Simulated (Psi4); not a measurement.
# C3H5Cl (allyl chloride): MP3/def2-SVP

Aim: the vertical singlet–triplet gap of C3H5Cl (allyl chloride) at MP3/def2-SVP, from 2 runs. 

The calculation is run with Psi4 1.11.

3 further runs of the same task are left out: 3 set aside as unsound or not needed.

### Step 1. The structure to begin with

The species is C3H5Cl (9 atoms), meant as a singlet with charge 0. As SMILES, `C=CCCl`. The coordinates come from a PBE0-D4/def2-TZVP relaxation. This is one conformer, not always the lowest.

Bond lengths: C1–C2 1.325 Å, C2–C3 1.483 Å, C3–Cl4 1.795 Å, C1–H5 1.083 Å, C1–H6 1.085 Å, C2–H7 1.087 Å, C3–H8 1.089 Å, C3–H9 1.090 Å. Some angles: C1–C2–C3 123.4°, C2–C3–Cl4 111.0°, C1–C2–H7 120.5°, C3–C2–H7 116.1°, C2–C1–H5 121.5°, C2–C1–H6 121.4°, C2–C3–H8 111.7°, C2–C3–H9 111.8°, Cl4–C3–H8 107.1°, Cl4–C3–H9 105.6°.

### Step 2. The energy at MP3/def2-SVP

input.in

```
memory 1600 MB

molecule {
  0 1
  C
  C 1 r2
  C 2 r3 1 a3
  Cl 3 r4 2 a4 1 d4
  H 1 r5 2 a5 3 d5
  H 1 r6 5 a6 2 d6
  H 2 r7 1 a7 5 d7
  H 3 r8 2 a8 7 d8
  H 3 r9 8 a9 2 d9

  r2 = 1.324778
  r3 = 1.482932
  a3 = 123.41001
  r4 = 1.794919
  a4 = 110.99622
  d4 = 119.62299
  r5 = 1.083395
  a5 = 121.49536
  d5 = 178.76563
  r6 = 1.085459
  a6 = 117.0714
  d6 = 179.93069
  r7 = 1.086534
  a7 = 120.45211
  d7 = -0.88651
  r8 = 1.089021
  a8 = 111.74377
  d8 = 179.86947
  r9 = 1.090472
  a9 = 109.33257
  d9 = 124.3481
  symmetry c1
  no_reorient
  no_com
}

set basis def2-SVP
set puream true
set e_convergence 1e-09
set d_convergence 1e-08
set scf_type pk
set num_frozen_docc 8
set mp_type conv

energy_value, wavefunction = energy('mp3', return_wfn=True)
```

The run is started by

```
$ psi4 -n 1 input.in input.out
```

input.out:

```text
[...]
  Running in c1 symmetry.
[...]
  Nuclear repulsion =  144.034798455812563
[...]
  Multiplicity = 1
[...]
  Nalpha       = 20
  Nbeta        = 20
[...]
    Number of basis functions: 85
[...]
   @RHF iter   1:  -575.68766603170923   -5.06589e-01   3.68822e-03 ADIIS/DIIS
[...]
   @RHF iter  12:  -575.75786602656444   -2.16005e-12   3.00486e-09 DIIS
[...]
    Orbital Energies [Eh]
    ---------------------
    Doubly Occupied:
       1A   -104.771927     2A    -11.298031     3A    -11.251058
       4A    -11.245433     5A    -10.535548     6A     -8.010556
       7A     -8.007114     8A     -8.007036     9A     -1.137025
      10A     -1.045806    11A     -0.904472    12A     -0.773229
      13A     -0.668924    14A     -0.624932    15A     -0.592576
      16A     -0.541331    17A     -0.523394    18A     -0.433419
      19A     -0.427483    20A     -0.380933
[...]
  @RHF Final Energy:  -575.75786602656444
   => Energetics <=
    Nuclear Repulsion Energy =            144.0347984558125631
    One-Electron Energy =               -1077.2248764316536835
    Two-Electron Energy =                 357.4322119492767342
    Total Energy =                       -575.7578660265644430
[...]
 Multipole Moments:
 ------------------------------------------------------------------------------------
     Multipole            Electronic (a.u.)      Nuclear  (a.u.)        Total (a.u.)
 ------------------------------------------------------------------------------------
 L = 1.  Multiply by 2.5417464519 to convert [e a0] to [Debye]
 Dipole X            :          3.9571930           -4.6199491           -0.6627561
 Dipole Y            :         -1.9691543            2.0384599            0.0693056
 Dipole Z            :          5.4898830           -5.9999131           -0.5100302
 Magnitude           :                                                    0.8391541
[...]
	SCS-MP2 Total Energy (a.u.)        :  -576.29553874775490
	SOS-MP2 Total Energy (a.u.)        :  -576.29346698409790
[...]
	SOS-PI-MP2 Total Energy (a.u.)     :  -576.33466705775436
[...]
	MP2 Total Energy (a.u.)            :  -576.29968227506902
[...]
	SCS-MP3 Total Energy (a.u.)        :  -576.30584883729387
[...]
	MP3 Total Energy (a.u.)            :  -576.34092263322475
[...]
```

Wall time 8.7 s (1 thread of Intel Xeon Platinum 8259CL at 2.50GHz (Skylake/Cascade Lake), shared host); peak memory 0.5 GiB.

### Step 3. The triplet, same level

job.in

```
memory 1600 MB

molecule molecule1 {
  0 3
  C
  C 1 1.324778
  C 2 1.482932 1 123.41001
  Cl 3 1.794919 2 110.99622 1 119.62299
  H 1 1.083395 2 121.49536 3 178.76563
  H 1 1.085459 5 117.0714 2 179.93069
  H 2 1.086534 1 120.45211 5 -0.88651
  H 3 1.089021 2 111.74377 7 179.86947
  H 3 1.090472 8 109.33257 2 124.3481
  units angstrom
  symmetry c1
}

set reference uhf
set puream true
set e_convergence 1e-09
set d_convergence 1e-08
set scf_type pk
set num_frozen_docc 8
set maxiter 100
set mp_type conv

energy("mp3/def2-SVP")
print_variables()
```

The run is started by

```
$ psi4 -i job.in -o job.out -n 1
```

job.out:

```text
[...]
  Running in c1 symmetry.
[...]
  Nuclear repulsion =  144.034798455812563
[...]
  Multiplicity = 3
[...]
  Nalpha       = 21
  Nbeta        = 19
[...]
    Number of basis functions: 85
[...]
   @UHF iter   1:  -575.27841736738822   -9.73406e-02   6.38202e-03 DIIS/ADIIS
[...]
   @UHF iter  17:  -575.62952240406275   -5.22959e-12   6.81193e-09 DIIS
[...]
   @S^2 Observed:                2.021700252E+00
[...]
    Orbital Energies [Eh]
    ---------------------
    Alpha Occupied:
       1A   -104.768404     2A    -11.293697     3A    -11.241297
       4A    -11.238881     5A    -10.532355     6A     -8.009022
       7A     -8.003632     8A     -8.003444     9A     -1.151448
      10A     -1.082515    11A     -0.918874    12A     -0.796527
      13A     -0.678605    14A     -0.631428    15A     -0.613264
      16A     -0.561219    17A     -0.524292    18A     -0.505285
      19A     -0.430332    20A     -0.426607    21A     -0.249640
    Alpha Virtual:
      22A      0.179789    23A      0.202839    24A      0.217595
      25A      0.246547    26A      0.257538    27A      0.276325
[...]
  @UHF Final Energy:  -575.62952240406275
   => Energetics <=
    Nuclear Repulsion Energy =            144.0347984558125631
    One-Electron Energy =               -1077.1233663512889507
    Two-Electron Energy =                 357.4590454914137467
    Total Energy =                       -575.6295224040627545
  UHF NO Occupations:
  HONO-2 :   19  A 1.9958958
  HONO-1 :   20  A 1.0000000
[...]
 Multipole Moments:
 ------------------------------------------------------------------------------------
     Multipole            Electronic (a.u.)      Nuclear  (a.u.)        Total (a.u.)
 ------------------------------------------------------------------------------------
 L = 1.  Multiply by 2.5417464519 to convert [e a0] to [Debye]
 Dipole X            :          3.9430244           -4.6199491           -0.6769247
 Dipole Y            :         -1.9326155            2.0384599            0.1058445
 Dipole Z            :          5.4777923           -5.9999131           -0.5221209
 Magnitude           :                                                    0.8614176
[...]
	SCS-MP2 Total Energy (a.u.)        :  -576.12205109690603
	SOS-MP2 Total Energy (a.u.)        :  -576.11973169276860
[...]
	SOS-PI-MP2 Total Energy (a.u.)     :  -576.15744009959212
[...]
	MP2 Total Energy (a.u.)            :  -576.12668990518114
[...]
	SCS-MP3 Total Energy (a.u.)        :  -576.13396535090010
[...]
	MP3 Total Energy (a.u.)            :  -576.17434692115739
[...]
```

It took 15 s on 1 thread of Intel Xeon Platinum 8259CL at 2.50GHz (Skylake/Cascade Lake), shared host; peak memory 0.54 GiB.

### Step 4. What came out

At MP3/def2-SVP, 8 core orbitals frozen:

```
                                                           quantity          value
                                              singlet: total energy  -576.34092 Eh
                       singlet: HOMO energy (Hartree–Fock orbitals)      -10.37 eV
                       singlet: LUMO energy (Hartree–Fock orbitals)        3.97 eV
                     singlet: HOMO–LUMO gap (Hartree–Fock orbitals)       14.33 eV
               singlet: correlation energy (8 core orbitals frozen)     -583.1 mEh
                                              triplet: total energy  -576.17435 Eh
triplet: HOMO energy (Hartree–Fock orbitals) (highest over α and β)       -6.79 eV
 triplet: LUMO energy (Hartree–Fock orbitals) (lowest over α and β)        0.85 eV
               triplet: correlation energy (8 core orbitals frozen)     -544.8 mEh
                         triplet: ⟨S²⟩ of the reference determinant          2.022
                   vertical energy of the triplet above the singlet       4.533 eV
```

**Reading.** At this shape the triplet lies 4.53 eV (105 kcal/mol) above the singlet.
